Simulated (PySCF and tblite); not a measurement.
2-methoxyethanol, C3H8O2, numbered as in [CH3:1][O:2][CH2:3][CH2:4][OH:5]. Search: ETKDG and KDG, MMFF94s, GFN2-xTB, 150 starts; geometries at PBE0-D3(BJ)/def2-SVP. Free energies are BLYP-D3(BJ)/pcSseg-1 single points with GFN2-xTB rigid-rotor and vibrational terms (modes under about 100 cm⁻¹ blended into free rotors). Symmetry numbers and mirror images are counted. Conformers within 3 kcal/mol (GFN2-xTB free energy) were kept, 4 at most. GIAO shieldings: BLYP/pcSseg-1. Shifts are against TMS (¹H), TMS (¹³C) at the same level. Run with PySCF (density fitting) and tblite.

Torsions listed: C1–O2–C3–C4, O2–C3–C4–O5, C3–C4–O5–H5. Of a mirror pair one member is shown.

Two conformers hold nearly all the population. I: 174°, -58°, 48°; δ(C4) = 67.55 ppm. II: 82°, 53°, -40°; δ(C4) = 60.66 ppm. The average over the ensemble at 298.15 K is 66.59 ppm.

(1) What populations and free-energy difference follow from a two-state model?

Results:

(1) p(I) = (66.59 − 60.66)/(67.55 − 60.66) = 0.86, so K = p(II)/p(I) = 0.16 and G(II) − G(I) = −RT ln K = 1.08 kcal/mol. The weights computed directly are 84.9 % and 14.2 %, with 1.0 % in minor conformers.

Cost: the calculation behind this (13 atoms in its input) took 53 s of wall time on one thread of Arm Neoverse V1. The host was shared, so the time is rough.
